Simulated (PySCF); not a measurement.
NMR problem set

How the numbers were obtained: geometry: GFN2-xTB, NMR shieldings at PBE0/pcSseg-1/GIAO, in PySCF (no solvent, one averaged value for each set of equivalent atoms, no relativistic terms, single conformer).

Chemical shifts δ = σref − σ; $^{1}$H and $^{13}$C vs TMS, all at this level. Splittings of carbon signals by F and P are missing where no couplings were computed. Where no couplings were computed, multiplicities follow the n + 1 count of equivalent neighbours, and m marks all less simple cases (inequivalent or close neighbours, rings, F or P nearby). Shifts are as computed. Against solution values, carbons near 30 ppm lie about +3 ppm off and those near 130 ppm about +5 ppm. Of 1211 compounds with measured shifts, 218 miss one by over three times the rms of a fit or turn the order of signals round; such compounds aren't used in these exercises.

(1) C$_{8}$H$_{7}$P. $^{1}$H NMR (500 MHz, computed): δ 8.11 (m, 1H), 7.96 (m, 1H), 7.70 (m, 1H), 7.69 (m, 1H), 7.56 (m, 1H), 6.97 (m, 1H), 5.26 (m, 1H). $^{13}$C{$^{1}$H} NMR (computed): δ 152.7 (C), 148.5 (CH), 148.0 (C), 139.2 (CH), 135.7 (CH), 132.9 (CH), 130.8 (CH), 129.4 (CH). Give a structure.

(2) C$_{9}$H$_{10}$N$_{2}$. $^{1}$H NMR (600 MHz, computed): δ 7.82 (d, 2H), 6.58 (d, 2H), 3.17 (s, 6H). $^{13}$C{$^{1}$H} NMR (computed): δ 153.1 (C), 141.2 (CH), 125.5 (C), 113.9 (CH), 103.0 (C), 42.7 (CH3). Give a structure.

(3) C$_{4}$H$_{10}$FNSi$_{2}$. $^{1}$H NMR (300 MHz, computed): δ 6.84 (m, 1H), 6.52 (m, 1H), 5.72 (m, 1H), 5.27 (m, 1H), 5.26 (m, 2H), 5.07 (m, 1H), 4.55 (s, 3H). $^{13}$C{$^{1}$H} NMR (computed): δ 143.4 (CH), 141.9 (CH), 116.6 (CH), 116.2 (CH2). Identify the compound.

Answers

(1) `c12ccccc1cc[pH]2`. 8 carbon signals for 8 carbons: no two carbons are equivalent. Carbon types of the structure: 2 × C, 6 × CH, leaving 1 H on heteroatoms. δC 152.7, 148.0: ring-fusion aromatic carbon. δC 148.5, 139.2: unsaturated ring CH. δC 135.7, 132.9, 130.8, 129.4: aromatic CH; the aromatic region. δH 8.11, 7.96, 7.69, 7.56: hydrogen on an aromatic CH; aromatic region.

This is the structure that produced the data.

(2) SMILES CN(C)c1ccc(C#N)cc1. The formula gives 6 degrees of unsaturation (1 ring in the answer). 6 carbon signals for 9 carbons: some carbons are equivalent by symmetry or fast rotation. Carbon types of the structure: 3 × C, 4 × CH, 2 × CH3, which accounts for all hydrogens. δC 153.1: aromatic carbon bearing nitrogen; an ipso carbon deshielded by its heteroatom. δC 141.2, 113.9: aromatic CH. δC 125.5: nitrile carbon; typical of a nitrile. δC 103.0: substituted aromatic carbon.

The shifts were computed for this structure.

(3) SMILES N(/C=C/C=C)([SiH3])[SiH2]F. The formula gives 2 degrees of unsaturation (no ring in the answer). 4 carbon signals for 4 carbons: no two carbons are equivalent. Carbon types of the structure: 3 × CH, 1 × CH2, leaving 5 H on heteroatoms. δC 143.4: alkene CH; the olefinic region. δC 141.9: alkene carbon bearing nitrogen; an sp2 carbon further deshielded by the attached heteroatom. δC 116.6: β carbon of an enol-ether or enamine type C=C. δC 116.2: terminal =CH2 carbon; the olefinic region.

This is the structure that produced the data.

Time and hardware: 3 timed runs behind this (PBE0/pcSseg-1 NMR shielding; inputs of 16 to 21 atoms) needed 36 to 58 s of wall time each, on one thread of Intel Xeon Platinum 8375C or Intel Xeon Platinum 8488C (where recorded). Some hosts were shared with other jobs.
